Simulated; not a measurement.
`CCCC(=O)O` + `C=CC=C` → `C=C/C=C/C` + `CCC(=O)O`  (formal exchange of groups at a C–C bond)

Program: an electronic-structure code. Geometries: PBE0-D4/def2-TZVP. ΔE: electronic, gas phase. CCSD(T)/CBS is the MP2 limit (def2-TZVPP, def2-QZVPP) plus CCSD(T) − MP2 in def2-TZVPP, frozen cores. Functionals use def2-TZVPP. Each species was taken in one conformer, which may not be the lowest.

Problem. Is it downhill or uphill in electronic energy at CCSD(T)/CBS, and by how much? (Estimate.)

Solution. Computed: Downhill: ΔE = -0.13 eV.

Problem. What do these levels give: PBE-D4, r2SCAN-D4, ωB97M-V, PBE0, CCSD/def2-TZVPP, SCS-MP2/def2-QZVPP? (Best estimate.)

Solution. Computed: PBE-D4 -0.20, r2SCAN-D4 -0.20, ωB97M-V -0.15, PBE0 -0.21, CCSD/def2-TZVPP -0.14, SCS-MP2/def2-QZVPP -0.14 eV.

Largest T1 diagnostic among the species: 0.014.

Wall-clock times of runs on species here: PBE0-D4/def2-TZVP vibrational analysis (3 runs), 1.8 to 2.5 min each. They ran on 2 to 4 threads of Arm Neoverse V1 (where recorded). Some shared hosts; development build.
